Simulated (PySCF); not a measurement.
ethynylcyclobutane (C1(C#C)CCC1, C$_{6}$H$_{8}$)

Geometry:
```tsv
atom	x (Å)	y (Å)	z (Å)
C1	2.831	-0.248	-0.560
C2	1.624	-0.160	-0.631
C3	0.179	-0.046	-0.688
C4	-0.500	1.278	-0.253
C5	-1.635	0.443	0.366
C6	-0.687	-0.769	0.375
H7	3.900	-0.327	-0.496
H8	-0.168	-0.324	-1.698
H9	-0.745	2.003	-1.043
H10	0.102	1.784	0.517
H11	-2.051	0.776	1.328
H12	-2.467	0.301	-0.342
H13	-1.088	-1.758	0.111
H14	-0.138	-0.853	1.326
```

Computed with TDDFT CAM-B3LYP/def2-TZVPD excited states, vertical, gas phase in PySCF. Geometry: PBE0-D3(BJ)/def2-SVP.

(1) How strongly do the lowest singlets absorb one photon, and two photons of half the energy?

## Answers

(1) δ for parallel linear polarisation; σ at the peak of a Lorentzian of half width 0.1 eV, single beam; Ω is circular over linear.
| state | E (eV) | f | photon λ (nm) | δ (au) | σ (GM) | Ω | main |
| --- | --- | --- | --- | --- | --- | --- | --- |
| S1 | 6.30 | 0.000 | 393 | 0.17 | 0.00 | 1.50 | HOMO−1→LUMO+5 0.42, HOMO−1→LUMO+3 0.28 |
| S2 | 6.55 | 0.004 | 378 | 2.42 | 0.04 | 0.54 | HOMO−1→LUMO+6 0.32, HOMO→LUMO+5 0.28 |
| S3 | 6.57 | 0.003 | 378 | 1.89 | 0.03 | 1.50 | HOMO→LUMO+6 0.49, HOMO→LUMO 0.14 |
| S4 | 7.10 | 0.041 | 349 | 35.5 | 0.66 | 1.14 | HOMO−1→LUMO 0.58, HOMO−1→LUMO+1 0.33 |
| S5 | 7.11 | 0.064 | 349 | 5 | 0.09 | 1.50 | HOMO→LUMO 0.51, HOMO→LUMO+1 0.38 |
| S6 | 7.70 | 0.063 | 322 | 6.18 | 0.13 | 1.25 | HOMO−1→LUMO+2 0.50, HOMO−1→LUMO+1 0.22 |

The PySCF run behind this (14 atoms in its input) took 62 s of wall time on one thread of Arm Neoverse V1. The host was shared with other jobs, which can slow a run.
